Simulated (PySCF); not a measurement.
hydrogen fluoride (FH), SMILES F. Atoms are numbered in the order given.

```xyz
2

F      0.0000     0.0000    -0.0925
H      0.0000     0.0000     0.8329
```
Charge 0, spin multiplicity 1.

Geometry optimised at B3LYP-D3(BJ)/def2-TZVPD.

Calculation: PySCF with CAM-B3LYP/def2-TZVPD.

Mulliken values depend strongly on the basis, most of all with diffuse functions as here. ESP charges are fitted to the potential on shells at 1.4 to 2.0 van der Waals radii. Atomic charges (e):

```csv
atom,meta-Löwdin,IAO,ESP fit,Mulliken
F1,-0.44,(withheld),-0.43,-0.39
H2,0.44,(withheld),0.43,0.39
```

Complete the blanks. (An estimate is asked for; the answer gives what the named calculation found.)


- F1, IAO: -0.47
- H2, IAO: 0.47
